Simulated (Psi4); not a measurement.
# CH (SMILES [CH]) at UB2PLYP/def2-TZVPPD (density fitting for correlation)

What is the vertical doublet–quartet gap of CH at UB2PLYP/def2-TZVPPD (density fitting for correlation)? 

The calculation is run with Psi4 1.11.

8 further runs of the same task are left out: 7 that didn't finish, 1 set aside as unsound or not needed.

### Step 1. Starting point

CH: 2 atoms, total charge 0, spin state doublet. SMILES: `[CH]`. Geometry: relaxed at PBE0-D4/def2-TZVP.

Bond lengths: C1–H2 1.122 Å.

### Step 2. A single-point energy at UB2PLYP/def2-TZVPPD (density fitting for correlation)

The input, calc.dat:

```
memory 2200 MB

molecule molecule1 {
  0 2
  C      0.000000     0.000000    -0.004060
  H      0.000000     0.000000     1.118400
  units angstrom
  symmetry c1
  no_reorient
  no_com
}

set {
  reference            uks
  puream               true
  e_convergence        1e-09
  d_convergence        1e-08
  scf_type             pk
  dft_radial_points    99
  dft_spherical_points 590
  num_frozen_docc      1
  maxiter              100
}

e_tot, wfn = energy('b2plyp/def2-TZVPPD', return_wfn=True)
```

The run is started by

```console
$ psi4 calc.dat calc.out -n 1
```

calc.out:

```text
[...]
  Running in c1 symmetry.
[...]
  Nuclear repulsion =    2.828664953780090
[...]
  Multiplicity = 2
[...]
  Nalpha       = 4
  Nbeta        = 3
[...]
    Number of basis functions: 54
[...]
   @UKS iter   1:   -38.41585840814566   -6.04103e-01   2.23289e-03 ADIIS/DIIS
[...]
   @UKS iter  10:   -38.42486663483396   -1.35003e-12   3.70135e-09 DIIS
[...]
   @S^2 Observed:                7.550999545E-01
[...]
    Orbital Energies [Eh]
    ---------------------
    Alpha Occupied:
       1A    -10.718532     2A     -0.745449     3A     -0.386926
       4A     -0.328171
    Alpha Virtual:
       5A     -0.071447     6A      0.043510     7A      0.126647
       8A      0.190920     9A      0.200606    10A      0.215840
      11A      0.233107    12A      0.234505    13A      0.247844
      14A      0.256978    15A      0.288930    16A      0.400565
      17A      0.409400    18A      0.423004    19A      0.453502
      20A      0.722688    21A      0.813325    22A      0.820537
      23A      0.898657    24A      0.902278    25A      1.026909
[...]
  @UKS Final Energy:   -38.42486663483396
   => Energetics <=
    Nuclear Repulsion Energy =              2.8286649537800899
    One-Electron Energy =                 -56.6405431019987446
    Two-Electron Energy =                  18.0773115343163902
    DFT Exchange-Correlation Energy =      -2.6903000209316987
    Empirical Dispersion Energy =           0.0000000000000000
    VV10 Nonlocal Energy =                  0.0000000000000000
    Total Energy =                        -38.4248666348339611
[...]
 Multipole Moments:
 ------------------------------------------------------------------------------------
     Multipole            Electronic (a.u.)      Nuclear  (a.u.)        Total (a.u.)
 ------------------------------------------------------------------------------------
 L = 1.  Multiply by 2.5417464519 to convert [e a0] to [Debye]
 Dipole X            :         -0.0000000            0.0000000           -0.0000000
 Dipole Y            :          0.0000000            0.0000000            0.0000000
 Dipole Z            :         -1.4736937            2.0674360            0.5937423
 Magnitude           :                                                    0.5937423
[...]
```

Wall time 12 s (1 thread of Intel Xeon at 2.50GHz (Skylake/Cascade Lake), shared host); peak memory 0.4 GiB.

### Step 3. The quartet

The input, ch.xyz:

```xyz
2
CH
C      0.000000     0.000000    -0.004060
H      0.000000     0.000000     1.118400
```

The input, calc.py:

```python
import psi4

psi4.set_memory(2200000000)
psi4.set_num_threads(1)
psi4.set_output_file('psi4.out', False)

with open('ch.xyz') as f:
    atoms = ''.join(f.readlines()[2:])
mol = psi4.geometry('0 4\n' + atoms + 'symmetry c1\nno_reorient\nno_com')

options = {'reference': 'uks', 'puream': True, 'e_convergence': 1e-09, 'd_convergence': 1e-08, 'scf_type': 'pk', 'dft_radial_points': 99, 'dft_spherical_points': 590, 'num_frozen_docc': 1, 'maxiter': 100}
psi4.set_options(options)

e = psi4.energy("b2plyp/def2-TZVPPD")
print(f'total energy {e:.8f} hartree = {e * 27.211386:.5f} eV')
```

The run is started by

```console
$ python calc.py
```

psi4.out:

```text
[...]
  Running in c1 symmetry.
[...]
  Nuclear repulsion =    2.828664953780090
[...]
  Multiplicity = 4
[...]
  Nalpha       = 5
  Nbeta        = 2
[...]
    Number of basis functions: 54
[...]
   @UKS iter   1:   -38.39226707431115   -5.80512e-01   2.28327e-03 DIIS/ADIIS
[...]
   @UKS iter  10:   -38.40131336249976   -1.93978e-12   3.04138e-09 DIIS
[...]
   @S^2 Observed:                3.752085452E+00
[...]
    Orbital Energies [Eh]
    ---------------------
    Alpha Occupied:
       1A    -10.693321     2A     -0.775326     3A     -0.461002
       4A     -0.329508     5A     -0.329508
    Alpha Virtual:
       6A      0.045465     7A      0.121454     8A      0.194547
       9A      0.194547    10A      0.202545    11A      0.236006
      12A      0.236006    13A      0.240436    14A      0.240436
      15A      0.284417    16A      0.399893    17A      0.403925
      18A      0.403925    19A      0.458028    20A      0.716605
      21A      0.802671    22A      0.802671    23A      0.891445
      24A      0.891445    25A      0.994386    26A      1.148675
[...]
  @UKS Final Energy:   -38.40131336249976
   => Energetics <=
    Nuclear Repulsion Energy =              2.8286649537800899
    One-Electron Energy =                 -56.6815686259623988
    Two-Electron Energy =                  18.1538154729784118
    DFT Exchange-Correlation Energy =      -2.7022251632958585
    Empirical Dispersion Energy =           0.0000000000000000
    VV10 Nonlocal Energy =                  0.0000000000000000
    Total Energy =                        -38.4013133624997565
[...]
 Multipole Moments:
 ------------------------------------------------------------------------------------
     Multipole            Electronic (a.u.)      Nuclear  (a.u.)        Total (a.u.)
 ------------------------------------------------------------------------------------
 L = 1.  Multiply by 2.5417464519 to convert [e a0] to [Debye]
 Dipole X            :          0.0000000            0.0000000            0.0000000
 Dipole Y            :         -0.0000000            0.0000000           -0.0000000
 Dipole Z            :         -1.8059119            2.0674360            0.2615241
 Magnitude           :                                                    0.2615241
[...]
```

On the terminal:

```text
total energy -38.42779435 hartree = -1045.67355 eV
```

Run time: 11 s. Hardware: 1 thread of Intel Xeon at 2.50GHz (Skylake/Cascade Lake), shared host; peak memory 0.4 GiB.

### Step 4. Results

Level: UB2PLYP/def2-TZVPPD (density fitting for correlation), 1 core orbital frozen.

| quantity | value |
| --- | --- |
| doublet: total energy | -38.45855 Eh |
| doublet: HOMO energy (SCF part's orbitals) (highest over α and β) | -8.93 eV |
| doublet: LUMO energy (SCF part's orbitals) (lowest over α and β) | -1.94 eV |
| doublet: ⟨S²⟩ | 0.755 |
| quartet: total energy | -38.42779 Eh |
| quartet: HOMO energy (SCF part's orbitals) (highest over α and β) | -8.97 eV |
| quartet: LUMO energy (SCF part's orbitals) (lowest over α and β) | -2.44 eV |
| quartet: ⟨S²⟩ | 3.752 |
| vertical energy of the quartet above the doublet | 0.837 eV |

What this shows: At this shape the quartet lies 0.84 eV (80.8 kJ/mol) above the doublet.
